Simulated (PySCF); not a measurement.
PySCF input (HF/def2-TZVPD):

```python
from pyscf import gto, scf, dft

mol = gto.M(
    atom='''
    C     1.20714507   -0.43893973   -0.00256418
    C     0.11798946    0.57141053    0.00482199
    N    -1.24139525   -0.02687100   -0.00131228
    H     1.53582640   -0.90177310    0.91941065
    H     1.53745215   -0.88648962   -0.93147757
    H     0.18297362    1.22496543   -0.86746879
    H     0.18143178    1.21047070    0.88789918
    H    -1.35007526   -0.63365410    0.80545776
    H    -1.34864912   -0.62024710   -0.81818214
    ''',
    basis='def2-tzvpd',
    charge=0,
    spin=1,
    verbose=4,
)

mf = scf.UHF(mol).density_fit(auxbasis='def2-universal-jkfit')
mf.conv_tol = 1e-9
mf.max_cycle = 100
mf.max_memory = 1500
mf.kernel()
if not mf.converged:
    mf = mf.newton()
    mf.kernel(mf.make_rdm1())
for _ in range(2):
    mo, _, stable, _ = mf.stability(return_status=True)
    if stable:
        break
    mf.kernel(mf.make_rdm1(mo, mf.mo_occ))
mf.analyze()
```

Output:

```
PySCF version 2.14.0

[INPUT] verbose = 4
[INPUT] num. atoms = 9
[INPUT] num. electrons = 25
[INPUT] charge = 0
[INPUT] spin (= nelec alpha-beta = 2S) = 1
[INPUT] symmetry False subgroup None
[INPUT] Mole.unit = angstrom
[INPUT] Symbol           X                Y                Z      unit          X                Y                Z       unit  Magmom
[INPUT]  1 C      1.207145070000  -0.438939730000  -0.002564180000 AA    2.281173574919  -0.829475874891  -0.004845597934 Bohr   0.0
[INPUT]  2 C      0.117989460000   0.571410530000   0.004821990000 AA    0.222967764985   1.079809406393   0.009112240475 Bohr   0.0
[INPUT]  3 N     -1.241395250000  -0.026871000000  -0.001312280000 AA   -2.345897034836  -0.050778830693  -0.002479849799 Bohr   0.0
[INPUT]  4 H      1.535826400000  -0.901773100000   0.919410650000 AA    2.902291270877  -1.704104185500   1.737434324508 Bohr   0.0
[INPUT]  5 H      1.537452150000  -0.886489620000  -0.931477570000 AA    2.905363493124  -1.675222594070  -1.760237498475 Bohr   0.0
[INPUT]  6 H      0.182973620000   1.224965430000  -0.867468790000 AA    0.345770029820   2.314849174760  -1.639278434708 Bohr   0.0
[INPUT]  7 H      0.181431780000   1.210470700000   0.887899180000 AA    0.342856374492   2.287458104811   1.677886276426 Bohr   0.0
[INPUT]  8 H     -1.350075260000  -0.633654100000   0.805457760000 AA   -2.551272488951  -1.197432706708   1.522094571306 Bohr   0.0
[INPUT]  9 H     -1.348649120000  -0.620247100000  -0.818182140000 AA   -2.548577474936  -1.172097148556  -1.546140164611 Bohr   0.0

nuclear repulsion = 76.1025206657334
number of shells = 69
number of NR pGTOs = 222
number of NR cGTOs = 165
basis = def2-tzvpd
ecp = {}

******** <class 'pyscf.df.df_jk.DFUHF'> ********
method = DFUHF
initial guess = minao
damping factor = 0
level_shift factor = 0
DIIS = <class 'pyscf.scf.diis.CDIIS'>
diis_start_cycle = 1
diis_space = 8
diis_damp = 0
SCF conv_tol = 1e-09
SCF conv_tol_grad = None
SCF max_cycles = 100
direct_scf = False
number electrons alpha = 13  beta = 12
Set gradient conv threshold to 3.16228e-05
******** <class 'pyscf.df.df.DF'> ********
auxbasis = def2-universal-jkfit
init E= -133.836897517897
  alpha nocc = 13  HOMO = -0.110380071416252  LUMO = 0.0624545889405095
  beta  nocc = 12  HOMO = -0.283415838756902  LUMO = -0.110380071416252

WARN: HOMO -0.110380071416252 >= LUMO -0.110380071416252

cycle= 1 E= -133.621293776006  delta_E= 0.216  |g|= 0.249  |ddm|= 1.68
  alpha nocc = 13  HOMO = -0.3512052462752  LUMO = 0.0766690131307611
  beta  nocc = 12  HOMO = -0.390271461125181  LUMO = 0.0511867894726759
  HOMO = -0.351205246275  LUMO = 0.0511867894727  gap/eV = 10.94965
cycle= 2 E= -133.665431566434  delta_E= -0.0441  |g|= 0.0868  |ddm|= 0.632
  alpha nocc = 13  HOMO = -0.334625211283154  LUMO = 0.0855012041401651
  beta  nocc = 12  HOMO = -0.386128642122998  LUMO = 0.0748049907655698
  HOMO = -0.334625211283  LUMO = 0.0748049907656  gap/eV = 11.14116
cycle= 3 E= -133.671311454591  delta_E= -0.00588  |g|= 0.0375  |ddm|= 0.174
  alpha nocc = 13  HOMO = -0.34921015542244  LUMO = 0.0849931870456062
[...]
  beta  nocc = 12  HOMO = -0.392616153153426  LUMO = 0.0760056184217038
  HOMO = -0.354604124537  LUMO = 0.0760056184217  gap/eV = 11.71749
Extra cycle  E= -133.673299949591  delta_E= -3.52e-11  |g|= 3.53e-06  |ddm|= 1.09e-05
converged SCF energy = -133.673299949591  <S^2> = 0.76406036  2S+1 = 2.0140113
uhf_internal: lowest eigs of H = [0.41114894 0.46012578 0.48697372]
<class 'pyscf.df.df_jk.DFUHF'> wavefunction is stable in the internal stability analysis
**** SCF Summaries ****
Total Energy =                        -133.673299949591069
Nuclear Repulsion Energy =              76.102520665733365
One-electron Energy =                 -330.635888366423615
Two-electron Energy =                  120.860067751099166
Two-electron Coulomb Energy =          139.997035800443570
DFT Exchange-Correlation Energy =      -19.136968049344404
HOMO-LUMO gap [eV] =                    11.717487939634772
**** MO energy ****
                             alpha | beta                alpha | beta
MO #1   energy= -15.5422879567324  | -15.5386076595027  occ= 1 | 1
MO #2   energy= -11.2497656824227  | -11.2530615298113  occ= 1 | 1
MO #3   energy= -11.2315676203467  | -11.2080175316999  occ= 1 | 1
MO #4   energy= -1.18019452105868  | -1.16802723214748  occ= 1 | 1
MO #5   energy= -0.997014882813808 | -0.95026455945117  occ= 1 | 1
MO #6   energy= -0.829433648372522 | -0.79186858326468  occ= 1 | 1
MO #7   energy= -0.676426401120004 | -0.672846384004423 occ= 1 | 1
MO #8   energy= -0.592415812822064 | -0.582504637795508 occ= 1 | 1
MO #9   energy= -0.586681123668231 | -0.577928927732548 occ= 1 | 1
MO #10  energy= -0.576710710213931 | -0.553217595350288 occ= 1 | 1
MO #11  energy= -0.496490181804013 | -0.493369822203732 occ= 1 | 1
MO #12  energy= -0.419819097302479 | -0.392616153153426 occ= 1 | 1
MO #13  energy= -0.35460412453746  | 0.0760056184217038 occ= 1 | 0
MO #14  energy= 0.0762456451662443 | 0.0855727616106974 occ= 0 | 0
MO #15  energy= 0.0995302724904838 | 0.100535598052097  occ= 0 | 0
MO #16  energy= 0.112138434692296  | 0.125440483362775  occ= 0 | 0
MO #17  energy= 0.124218422904527  | 0.142374174705659  occ= 0 | 0
MO #18  energy= 0.16885129770471   | 0.1694978023592    occ= 0 | 0
MO #19  energy= 0.169674127069138  | 0.174698631264113  occ= 0 | 0
MO #20  energy= 0.179751965310372  | 0.181098808264246  occ= 0 | 0
MO #21  energy= 0.196458287045338  | 0.199578510796802  occ= 0 | 0
MO #22  energy= 0.214966184658196  | 0.237627104703294  occ= 0 | 0
MO #23  energy= 0.239391276613758  | 0.245286932375674  occ= 0 | 0
MO #24  energy= 0.252546744216646  | 0.252794779680244  occ= 0 | 0
MO #25  energy= 0.2534447512137    | 0.265344099245636  occ= 0 | 0
MO #26  energy= 0.260768105980021  | 0.265893516624479  occ= 0 | 0
MO #27  energy= 0.261663170082322  | 0.268111371411692  occ= 0 | 0
MO #28  energy= 0.267307108749532  | 0.272463949802323  occ= 0 | 0
MO #29  energy= 0.277545022514817  | 0.278154852412149  occ= 0 | 0
MO #30  energy= 0.321862714191844  | 0.331589324712627  occ= 0 | 0
MO #31  energy= 0.332332527611466  | 0.334159340863022  occ= 0 | 0
MO #32  energy= 0.358694201482755  | 0.365577191420326  occ= 0 | 0
MO #33  energy= 0.3700527830345    | 0.37171085271256   occ= 0 | 0
MO #34  energy= 0.375826983704067  | 0.37742860019913   occ= 0 | 0
MO #35  energy= 0.386863052303879  | 0.390802895644421  occ= 0 | 0
MO #36  energy= 0.388998892480528  | 0.394493787196224  occ= 0 | 0
MO #37  energy= 0.393881704392681  | 0.396571349989208  occ= 0 | 0
MO #38  energy= 0.394071472753381  | 0.401710821211779  occ= 0 | 0
MO #39  energy= 0.413071286624587  | 0.413735116102212  occ= 0 | 0
MO #40  energy= 0.420517225153012  | 0.421813983900883  occ= 0 | 0
MO #41  energy= 0.423629482837052  | 0.426437269290142  occ= 0 | 0
MO #42  energy= 0.440492837658983  | 0.446944580876236  occ= 0 | 0
MO #43  energy= 0.454205708204176  | 0.460843790320365  occ= 0 | 0
MO #44  energy= 0.465360044944966  | 0.472575925805059  occ= 0 | 0
MO #45  energy= 0.470772987361     | 0.47344175740664   occ= 0 | 0
MO #46  energy= 0.485649975825539  | 0.49132766273875   occ= 0 | 0
MO #47  energy= 0.500605194444119  | 0.510659358164841  occ= 0 | 0
MO #48  energy= 0.507505344581645  | 0.510778183316017  occ= 0 | 0
MO #49  energy= 0.514006488601814  | 0.514529836686638  occ= 0 | 0
MO #50  energy= 0.517611694648226  | 0.524862084139258  occ= 0 | 0
MO #51  energy= 0.535855992511558  | 0.537728962408017  occ= 0 | 0
MO #52  energy= 0.536455769209136  | 0.541628447875271  occ= 0 | 0
MO #53  energy= 0.592046271089962  | 0.601115512412533  occ= 0 | 0
MO #54  energy= 0.619254944525899  | 0.6244152046778    occ= 0 | 0
MO #55  energy= 0.623554077562249  | 0.630980905526919  occ= 0 | 0
MO #56  energy= 0.627945424237808  | 0.660507869068419  occ= 0 | 0
MO #57  energy= 0.67166108004947   | 0.677037296065942  occ= 0 | 0
MO #58  energy= 0.672677480363198  | 0.687836897097544  occ= 0 | 0
MO #59  energy= 0.690897468084001  | 0.714797585681363  occ= 0 | 0
MO #60  energy= 0.725882534214968  | 0.733940021595939  occ= 0 | 0
MO #61  energy= 0.756954019196846  | 0.759815116442702  occ= 0 | 0
MO #62  energy= 0.793549819816184  | 0.801957245310679  occ= 0 | 0
MO #63  energy= 0.803681349864929  | 0.805866014364421  occ= 0 | 0
MO #64  energy= 0.831947559006688  | 0.835996537564957  occ= 0 | 0
MO #65  energy= 0.847089021603843  | 0.848814687491385  occ= 0 | 0
MO #66  energy= 0.868063630490435  | 0.869021754633921  occ= 0 | 0
MO #67  energy= 0.870836830651069  | 0.88568188689764   occ= 0 | 0
MO #68  energy= 0.891988890565591  | 0.895906692329127  occ= 0 | 0
MO #69  energy= 0.913905812759754  | 0.917943841969298  occ= 0 | 0
MO #70  energy= 0.938932776214491  | 0.944750886086434  occ= 0 | 0
MO #71  energy= 0.977511379581886  | 0.984464217202103  occ= 0 | 0
MO #72  energy= 0.994511603245371  | 1.00004757535686   occ= 0 | 0
MO #73  energy= 1.02056609200957   | 1.02540207518923   occ= 0 | 0
MO #74  energy= 1.02537553578037   | 1.03699025695094   occ= 0 | 0
MO #75  energy= 1.08002875472919   | 1.08700807691825   occ= 0 | 0
MO #76  energy= 1.08235175931716   | 1.11387954031589   occ= 0 | 0
MO #77  energy= 1.14095778981507   | 1.16346544009365   occ= 0 | 0
MO #78  energy= 1.19777530287936   | 1.22278649604608   occ= 0 | 0
MO #79  energy= 1.23435355651151   | 1.2364249436485    occ= 0 | 0
MO #80  energy= 1.31858225525402   | 1.32123995727542   occ= 0 | 0
MO #81  energy= 1.32162299778173   | 1.33509347844559   occ= 0 | 0
MO #82  energy= 1.38836682433815   | 1.39258648099785   occ= 0 | 0
MO #83  energy= 1.40456141510695   | 1.43538383256956   occ= 0 | 0
MO #84  energy= 1.46978350316586   | 1.47543470010555   occ= 0 | 0
MO #85  energy= 1.56570698356678   | 1.57682409169509   occ= 0 | 0
MO #86  energy= 1.68897373098852   | 1.69282761508757   occ= 0 | 0
MO #87  energy= 1.69326198826403   | 1.69477592259211   occ= 0 | 0
MO #88  energy= 1.80293607550607   | 1.81339191328478   occ= 0 | 0
MO #89  energy= 1.81207387977328   | 1.81627373836524   occ= 0 | 0
MO #90  energy= 1.91252497091013   | 1.94539618766661   occ= 0 | 0
MO #91  energy= 1.98069967028009   | 1.99069130117551   occ= 0 | 0
MO #92  energy= 2.00984534311557   | 2.02114376970618   occ= 0 | 0
MO #93  energy= 2.02062906006181   | 2.04675525069153   occ= 0 | 0
MO #94  energy= 2.04259929434439   | 2.04705461948932   occ= 0 | 0
MO #95  energy= 2.09440238204528   | 2.10033942130907   occ= 0 | 0
MO #96  energy= 2.10261299489663   | 2.10648344739589   occ= 0 | 0
MO #97  energy= 2.12554102032767   | 2.1300219332825    occ= 0 | 0
MO #98  energy= 2.14295311226374   | 2.14849387887276   occ= 0 | 0
MO #99  energy= 2.15931436962693   | 2.17504938279914   occ= 0 | 0
MO #100 energy= 2.23718768080114   | 2.24036662857596   occ= 0 | 0
MO #101 energy= 2.26159086535905   | 2.27614471689492   occ= 0 | 0
MO #102 energy= 2.34624571383409   | 2.35080593064638   occ= 0 | 0
MO #103 energy= 2.38869106690867   | 2.39498634690429   occ= 0 | 0
MO #104 energy= 2.44439243716807   | 2.45106653230213   occ= 0 | 0
[...]
```

It need not be the lowest isomer of its formula.
